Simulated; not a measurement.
Rock-salt SnTe (cubic form, which distorts at low temperature) was calculated with B3LYP (VWN-RPA form) (plane waves, PAW).

Settings: plane-wave cutoff 520 eV, 8×8×8 k mesh, finite displacements, scalar-relativistic PAW data made under PBE.

Computed at the level's own relaxed cell.

```cif
data_SnTe
_chemical_formula_sum 'Sn1 Te1'
_space_group_name_H-M_alt 'P 1'
_space_group_IT_number 1
_cell_length_a 4.61415
_cell_length_b 4.61415
_cell_length_c 4.61415
_cell_angle_alpha 60.000
_cell_angle_beta 60.000
_cell_angle_gamma 60.000
loop_
_space_group_symop_operation_xyz
  'x, y, z'
loop_
_atom_site_label
_atom_site_type_symbol
_atom_site_fract_x
_atom_site_fract_y
_atom_site_fract_z
_atom_site_occupancy
Sn1 Sn 0.00000 0.00000 0.00000 1
Te1 Te 0.50000 0.50000 0.50000 1
```

Harmonic phonon frequencies (cm⁻¹; i marks an imaginary mode; at Γ without the LO shift):

```tsv
q point	frequencies
Γ	78i 78i 78i 0 0 0
X	55i 55i 44i 46 46 63
L	60 60 88 88 102 116
```

Imaginary modes appear, so the structure is dynamically unstable at this level.

Note: symmetry holds this phase in the static calculation, where it need not be a minimum; the run finds an imaginary mode (78i cm⁻¹), so the cell is a saddle point at this level.
